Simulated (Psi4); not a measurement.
**H3O+ (oxonium) at MP2.5/aug-cc-pVTZ (density fitting, density fitting for correlation)**

We compute a single-point energy of H3O+ (oxonium). Input form: a Python script.

The calculation is run with Psi4 1.11.

2 further runs of the same task are left out: 2 set aside as unsound or not needed.

### 1 The molecule

H3O+: 4 atoms, total charge +1, spin state singlet. As SMILES, `[OH3+]`. The coordinates come from a GFN2-xTB relaxation.

Bond lengths: O1–H2 0.983 Å, O1–H3 0.983 Å, O1–H4 0.984 Å. Angles: H2–O1–H3 112.0°, H2–O1–H4 112.0°, H3–O1–H4 112.0°.

### 2 A single-point energy at MP2.5/aug-cc-pVTZ (density fitting, density fitting for correlation)

The input, run.py:

```python
import psi4

psi4.set_memory('1600 MB')
psi4.set_num_threads(1)
psi4.set_output_file('h3o.out', False)

m = psi4.geometry("""
1 1
O      0.196050    -0.061020    -0.056900
H      0.214230     0.919440     0.016470
H     -0.413410    -0.366620    -0.765680
H      0.003130    -0.491800     0.806120
""")

psi4.set_options({
    'mp_type': 'df',
})

E = psi4.energy('mp2.5/aug-cc-pVTZ', molecule=m)
print(f'mp2.5/aug-cc-pVTZ energy: {E:.10f} Eh')
```

The run is started by

```
$ python run.py
```

h3o.out:

```text
[...]
  Running in c1 symmetry.
[...]
  Nuclear repulsion =   13.886771327638634
[...]
  Multiplicity = 1
[...]
  Nalpha       = 5
  Nbeta        = 5
[...]
    Number of basis functions: 115
[...]
   @DF-RHF iter   1:   -76.29533605656887   -5.96987e-03   2.66554e-03 DIIS/ADIIS
[...]
   @DF-RHF iter   9:   -76.33923530141541   -5.74119e-12   5.10634e-09 DIIS
[...]
    Orbital Energies [Eh]
    ---------------------
    Doubly Occupied:
       1A    -21.002212     2A     -1.796246     3A     -1.129320
       4A     -1.129186     5A     -0.952662
[...]
  @DF-RHF Final Energy:   -76.33923530141541
   => Energetics <=
    Nuclear Repulsion Energy =             13.8867713276386340
    One-Electron Energy =                -128.4327592491292762
    Two-Electron Energy =                  38.2067526200752354
    Total Energy =                        -76.3392353014154139
[...]
 Multipole Moments:
 ------------------------------------------------------------------------------------
     Multipole            Electronic (a.u.)      Nuclear  (a.u.)        Total (a.u.)
 ------------------------------------------------------------------------------------
 L = 1.  Multiply by 2.5417464519 to convert [e a0] to [Debye]
 Dipole X            :          0.0067097           -0.6180902           -0.6113805
 Dipole Y            :         -0.0021198            0.1923788            0.1902590
 Dipole Z            :         -0.0019217            0.1793975            0.1774758
 Magnitude           :                                                    0.6644413
[...]
	DF-MP2 Total Energy (a.u.)         :   -76.61618235321002
[...]
	DF-MP3 Total Energy (a.u.)         :   -76.62289484612855
[...]
```

Standard output:

```text
mp2.5/aug-cc-pVTZ energy: -76.6195385997 Eh
```

Wall time 5.1 s (1 thread of AMD EPYC 7B13 (Zen 3), shared host); peak memory 0.28 GiB.

### 3 Results

At MP2.5/aug-cc-pVTZ (density fitting, density fitting for correlation):

```
                             quantity         value
                         total energy  -76.61954 Eh
  HOMO energy (Hartree–Fock orbitals)     -25.92 eV
  LUMO energy (Hartree–Fock orbitals)      -4.70 eV
HOMO–LUMO gap (Hartree–Fock orbitals)      21.23 eV
                   correlation energy    -280.3 mEh
```
